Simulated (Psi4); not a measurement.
# A workflow on CH3NO (formamide), part 2 of 2

Psi4 1.11. The steps go on from the part before.

## Step 3: Vibrational wavenumbers at TPSS/3-21G (density fitting) (run 2)

ch3no.sdf reads:

```

     RDKit          3D

  6  5  0  0  0  0  0  0  0  0999 V2000
    0.1551   -0.6079   -0.3456 N   0  0  0  0  0  0  0  0  0  0  0  0
   -0.1261    0.5653    0.3179 C   0  0  0  0  0  0  0  0  0  0  0  0
   -1.2554    0.9192    0.7085 O   0  0  0  0  0  0  0  0  0  0  0  0
   -0.6020   -1.2620   -0.5493 H   0  0  0  0  0  0  0  0  0  0  0  0
    1.1015   -0.8447   -0.6412 H   0  0  0  0  0  0  0  0  0  0  0  0
    0.7971    1.1617    0.4619 H   0  0  0  0  0  0  0  0  0  0  0  0
  2  1  1  0
  3  2  2  0
  4  1  1  0
  5  1  1  0
  6  2  1  0
M  END
$$$$
```

run.py reads:

```python
import psi4
from rdkit import Chem

psi4.set_memory(1600000000)
psi4.set_num_threads(1)
psi4.core.set_output_file('output.dat', False)

rd = Chem.SDMolSupplier('ch3no.sdf', removeHs=False, sanitize=False)[0]
xyz = rd.GetConformer().GetPositions()
atoms = '\n'.join(f'{a.GetSymbol()} {x:.4f} {y:.4f} {z:.4f}' for a, (x, y, z) in zip(rd.GetAtoms(), xyz))
geom = psi4.geometry('0 1\n' + atoms + '')

psi4.set_options({
    'basis': '3-21G',
    't': 600.0,
    'rotational_symmetry_number': 1,
})

result = psi4.frequencies('tpss', molecule=geom)
print(f'tpss energy: {result:.10f} Eh')
for k in ('ZPVE', 'ENTHALPY', 'GIBBS FREE ENERGY'):
    print(f'{k}: {psi4.variable(k):.8f} Eh')
```

Run with:

```bash
$ python run.py
```

output.dat, shortened:

```text
[...]
  Running in c1 symmetry.
[...]
  Nuclear repulsion =   69.888261164598177
[...]
  Multiplicity = 1
[...]
  Nalpha       = 12
  Nbeta        = 12
[...]
    Number of basis functions: 33
[...]
   @DF-RKS iter   1:  -168.80893493566438   -2.20732e-01   1.98220e-02 DIIS/ADIIS
[...]
   @DF-RKS iter  11:  -168.97203064480243   -3.41061e-13   8.01058e-10 DIIS
[...]
  @DF-RKS Final Energy:  -168.97203064480243
   => Energetics <=
    Nuclear Repulsion Energy =             69.8923923512782466
    One-Electron Energy =                -368.1501896207690265
    Two-Electron Energy =                 151.2572274837754378
    DFT Exchange-Correlation Energy =     -21.9714608590871165
    Empirical Dispersion Energy =           0.0000000000000000
    VV10 Nonlocal Energy =                  0.0000000000000000
    Total Energy =                       -168.9720306448024303
[...]
  -Total Gradient:
     Atom            X                  Y                   Z
    ------   -----------------  -----------------  -----------------
       1        0.000438133587    -0.000160504178    -0.000187379896
       2        0.000182547555     0.000193489579     0.000124792009
       3       -0.000027655766     0.000007462300     0.000018529893
       4       -0.000047783571     0.000056955888     0.000007255573
       5       -0.000437925568     0.000179775812     0.000213747780
       6       -0.000088343520    -0.000177499862    -0.000128336334
[...]
  ==> Harmonic Vibrational Analysis <==
[...]
  Freq [cm^-1]                 460.2462            543.7989            666.5217
[...]
  IR activ [km/mol]            264.5276             9.1946             86.1744
[...]
  Freq [cm^-1]                1033.4243           1050.5508           1240.8272
[...]
  IR activ [km/mol]             5.3213              0.8550             86.3169
[...]
  Freq [cm^-1]                1416.3086           1641.3989           1710.8167
[...]
  IR activ [km/mol]            11.3335             25.4571             242.8749
[...]
  Freq [cm^-1]                2892.6949           3449.0924           3585.8502
[...]
  IR activ [km/mol]            131.6793            13.6933             18.0326
[...]
  Total E_0, Enthalpy at 0 [K]                                                         -168.92717064 [Eh]
[...]
  Total H, Enthalpy at  600.00 [K]                                                     -168.91515873 [Eh]
[...]
  Total G, Gibbs energy at  600.00 [K]                                                 -168.98331284 [Eh]
[...]
```

On the terminal:

```text
Warning: used thermodynamics relations inappropriate for low-frequency modes: ['460.2462' '543.7989']
tpss energy: -168.9720312520 Eh
ZPVE: 0.04486061 Eh
ENTHALPY: -168.91515873 Eh
GIBBS FREE ENERGY: -168.98331284 Eh
```

It took 5.9 min on 1 thread of Intel Xeon Platinum 8259CL at 2.50GHz (Skylake/Cascade Lake), shared host; peak memory 0.54 GiB.

## Step 4: The energy at MP2/def2-TZVPP (density fitting, density fitting for correlation) (run 3)

run.py reads:

```python
import psi4

psi4.set_memory('1600 MB')
psi4.set_num_threads(1)
psi4.core.set_output_file('ch3no.out', False)

m = psi4.geometry("""
N      0.155081    -0.607927    -0.345574
C     -0.126115     0.565320     0.317931
O     -1.255369     0.919205     0.708483
H     -0.601968    -1.262005    -0.549313
H      1.101528    -0.844700    -0.641240
H      0.797122     1.161726     0.461863
units angstrom
symmetry c1
""")

psi4.set_options({
    'basis': 'def2-TZVPP',
    'num_frozen_docc': 3,
})

e = psi4.energy('mp2', molecule=m)
print(f'mp2 energy: {e:.10f} Eh')
```

Run with:

```bash
$ python run.py
```

ch3no.out, shortened:

```text
[...]
  Running in c1 symmetry.
[...]
  Nuclear repulsion =   69.888707498922443
[...]
  Multiplicity = 1
[...]
  Nalpha       = 12
  Nbeta        = 12
[...]
    Number of basis functions: 135
[...]
   @DF-RHF iter   1:  -168.88177771506508   -7.58485e-01   3.88742e-03 DIIS/ADIIS
[...]
   @DF-RHF iter  12:  -169.00188958011245   -1.11413e-11   5.18977e-09 DIIS
[...]
    Orbital Energies [Eh]
    ---------------------
    Doubly Occupied:
       1A    -20.530231     2A    -15.600764     3A    -11.365744
       4A     -1.364011     5A     -1.212629     6A     -0.852589
       7A     -0.742948     8A     -0.667040     9A     -0.602497
      10A     -0.561367    11A     -0.437256    12A     -0.420096
[...]
  @DF-RHF Final Energy:  -169.00188958011245
   => Energetics <=
    Nuclear Repulsion Energy =             69.8887074989224431
    One-Electron Energy =                -369.0668500489459234
    Two-Electron Energy =                 130.1762529699110473
    Total Energy =                       -169.0018895801124472
[...]
 Multipole Moments:
 ------------------------------------------------------------------------------------
     Multipole            Electronic (a.u.)      Nuclear  (a.u.)        Total (a.u.)
 ------------------------------------------------------------------------------------
 L = 1.  Multiply by 2.5417464519 to convert [e a0] to [Debye]
 Dipole X            :         -0.9729467            2.3414592            1.3685125
 Dipole Y            :          0.7691423           -1.6311579           -0.8620156
 Dipole Z            :          0.5780446           -1.2771790           -0.6991343
 Magnitude           :                                                    1.7620120
[...]
```

On the terminal:

```text
mp2 energy: -169.6086894810 Eh
```

Wall time 4.5 s (1 thread of Intel Xeon Platinum 8259CL at 2.50GHz (Skylake/Cascade Lake), shared host); peak memory 0.24 GiB.

## Step 5: What came out

What follows sums up all 2 parts.

| quantity | value |
| --- | --- |
| run 1, TPSS/3-21G: total energy at the end | -168.97203 Eh |
| run 1, TPSS/3-21G: dipole moment | 3.78 D |
| run 1, TPSS/3-21G: HOMO energy | -5.31 eV |
| run 1, TPSS/3-21G: LUMO energy | 0.16 eV |
| run 1, TPSS/3-21G: HOMO–LUMO gap | 5.47 eV |
| run 2, TPSS/3-21G: lowest harmonic wavenumber | 460 cm⁻¹ |
| run 2, TPSS/3-21G: highest harmonic wavenumber | 3586 cm⁻¹ |
| run 2, TPSS/3-21G: zero-point energy | 117.8 kJ/mol |
| run 2, TPSS/3-21G: ideal-gas entropy at 600 K (symmetry number 1 as used) | 71.3 cal/(mol K) |
| run 3, MP2/def2-TZVPP: total energy | -169.60869 Eh |
| run 3, MP2/def2-TZVPP: HOMO energy (Hartree–Fock orbitals) | -11.43 eV |
| run 3, MP2/def2-TZVPP: LUMO energy (Hartree–Fock orbitals) | 3.36 eV |
| run 3, MP2/def2-TZVPP: HOMO–LUMO gap (Hartree–Fock orbitals) | 14.79 eV |
| run 3, MP2/def2-TZVPP: correlation energy (3 core orbitals frozen) | -606.8 mEh |

In words: The optimisation (run 1, TPSS/3-21G) took 5 steps and changed the energy by -0.099 eV. All 12 modes (run 2, TPSS/3-21G) are real, so the shape is a minimum at this level.
